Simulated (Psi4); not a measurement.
# PBE0/def2-SVP (density fitting with cc-pvtz-jkfit, sweep point 4) run of BH3 (borane)

Aim: the vertical singlet–triplet gap of BH3 (borane) at PBE0/def2-SVP (density fitting with cc-pvtz-jkfit, sweep point 4), from 2 runs. 

Program for the calculation: Psi4 1.11.

2 further runs of the same task are left out: 2 set aside as unsound or not needed.

### 1 The structure to begin with

BH3: 4 atoms, total charge 0, spin state singlet. As SMILES, `B`. The coordinates come from a PBE0-D4/def2-TZVP relaxation.

Bond lengths: B1–H2 1.193 Å, B1–H3 1.193 Å, B1–H4 1.193 Å. Angles: H2–B1–H3 120.0°, H2–B1–H4 120.0°, H3–B1–H4 120.0°.

### 2 A single-point energy at PBE0/def2-SVP (density fitting with cc-pvtz-jkfit, sweep point 4)

Contents of input.in:

```
memory 1600 mb

molecule molecule1 {
  0 1
  B      0.013900    -0.015100    -0.005100
  H      0.982200     0.381700     0.568800
  H     -0.276200    -1.171800     0.043000
  H     -0.664400     0.744900    -0.626900
  symmetry c1
}

set {
  puream               true
  scf_type             df
  dft_radial_points    99
  dft_spherical_points 590
  df_basis_scf         cc-pvtz-jkfit
}

energy('pbe0/def2-SVP')
```

Launch:

```bash
$ psi4 -i input.in -o input.out -n 1
```

input.out, shortened:

```text
[...]
  Running in c1 symmetry.
[...]
  Nuclear repulsion =    7.418838234776623
[...]
  Multiplicity = 1
[...]
  Nalpha       = 4
  Nbeta        = 4
[...]
    Number of basis functions: 29
[...]
   @DF-RKS iter   1:   -26.50626171344380   -4.84137e-01   6.01406e-03 ADIIS/DIIS
[...]
   @DF-RKS iter   5:   -26.53499287330273   -2.18693e-08   2.79525e-07 DIIS
[...]
    Orbital Energies [Eh]
    ---------------------
    Doubly Occupied:
       1A     -6.812973     2A     -0.525599     3A     -0.363007
       4A     -0.362997
[...]
  @DF-RKS Final Energy:   -26.53499287330273
   => Energetics <=
    Nuclear Repulsion Energy =              7.4188382347766231
    One-Electron Energy =                 -49.0217149427165495
    Two-Electron Energy =                  18.9173799789824137
    DFT Exchange-Correlation Energy =      -3.8494961443452151
    Empirical Dispersion Energy =           0.0000000000000000
    VV10 Nonlocal Energy =                  0.0000000000000000
    Total Energy =                        -26.5349928733027269
[...]
 Multipole Moments:
 ------------------------------------------------------------------------------------
     Multipole            Electronic (a.u.)      Nuclear  (a.u.)        Total (a.u.)
 ------------------------------------------------------------------------------------
 L = 1.  Multiply by 2.5417464519 to convert [e a0] to [Debye]
 Dipole X            :          0.0001070           -0.0000804            0.0000266
 Dipole Y            :         -0.0000909            0.0000804           -0.0000105
 Dipole Z            :         -0.0002249            0.0001608           -0.0000641
 Magnitude           :                                                    0.0000702
[...]
```

It took 2.5 s on 1 thread of AMD EPYC 9R45 (Zen 5), shared host; peak memory 0.4 GiB.

### 3 The triplet

Contents of input.dat:

```
memory 1600 mb

molecule {
  0 3
  B      0.013900    -0.015100    -0.005100
  H      0.982200     0.381700     0.568800
  H     -0.276200    -1.171800     0.043000
  H     -0.664400     0.744900    -0.626900
  symmetry c1
}

set globals {
  reference            uks
  puream               true
  scf_type             df
  dft_radial_points    99
  dft_spherical_points 590
  df_basis_scf         cc-pvtz-jkfit
  maxiter              150
}

result, w = energy("pbe0/def2-SVP", return_wfn=True)
```

Launch:

```bash
$ psi4 input.dat output.dat -n 1
```

output.dat:

```text
[...]
  Running in c1 symmetry.
[...]
  Nuclear repulsion =    7.418838234776623
[...]
  Multiplicity = 3
[...]
  Nalpha       = 5
  Nbeta        = 3
[...]
    Number of basis functions: 29
[...]
   @DF-UKS iter   1:   -26.30179068639993   -2.79666e-01   7.88747e-03 ADIIS/DIIS
[...]
   @DF-UKS iter  14:   -26.34835810643613   -2.53419e-08   2.75849e-07 DIIS
[...]
   @S^2 Observed:                2.004471131E+00
[...]
    Orbital Energies [Eh]
    ---------------------
    Alpha Occupied:
       1A     -6.803086     2A     -0.595312     3A     -0.446428
       4A     -0.386201     5A     -0.188548
    Alpha Virtual:
       6A      0.113942     7A      0.129060     8A      0.145273
       9A      0.180430    10A      0.238576    11A      0.262068
      12A      0.308974    13A      0.595081    14A      0.650231
      15A      0.656944    16A      0.863957    17A      0.910521
      18A      1.248223    19A      1.256788    20A      1.295393
      21A      1.385923    22A      1.595005    23A      1.795692
      24A      1.839239    25A      2.023346    26A      2.040881
[...]
  @DF-UKS Final Energy:   -26.34835810643613
   => Energetics <=
    Nuclear Repulsion Energy =              7.4188382347766231
    One-Electron Energy =                 -48.7492353302437635
    Two-Electron Energy =                  18.7910179715106374
    DFT Exchange-Correlation Energy =      -3.8089789824796214
    Empirical Dispersion Energy =           0.0000000000000000
    VV10 Nonlocal Energy =                  0.0000000000000000
    Total Energy =                        -26.3483581064361267
[...]
 Multipole Moments:
 ------------------------------------------------------------------------------------
     Multipole            Electronic (a.u.)      Nuclear  (a.u.)        Total (a.u.)
 ------------------------------------------------------------------------------------
 L = 1.  Multiply by 2.5417464519 to convert [e a0] to [Debye]
 Dipole X            :          0.2813291           -0.0000804            0.2812487
 Dipole Y            :          0.1156291            0.0000804            0.1157095
 Dipole Z            :          0.1665351            0.0001608            0.1666959
 Magnitude           :                                                    0.3468098
[...]
```

Wall time 6 s (1 thread of AMD EPYC 9R45 (Zen 5), shared host); peak memory 0.4 GiB.

### 4 Results

Level: PBE0/def2-SVP (density fitting with cc-pvtz-jkfit, sweep point 4).

| quantity | value |
| --- | --- |
| singlet: total energy | -26.53499 Eh |
| singlet: dipole moment | 0.00 D |
| singlet: HOMO energy | -9.88 eV |
| singlet: LUMO energy | -1.87 eV |
| singlet: HOMO–LUMO gap | 8.00 eV |
| triplet: total energy | -26.34836 Eh |
| triplet: dipole moment | 0.88 D |
| triplet: HOMO energy (highest over α and β) | -5.13 eV |
| triplet: ⟨S²⟩ | 2.004 |
| vertical energy of the triplet above the singlet | 5.079 eV |

**Reading.** At this shape the triplet lies 5.08 eV (117 kcal/mol) above the singlet.
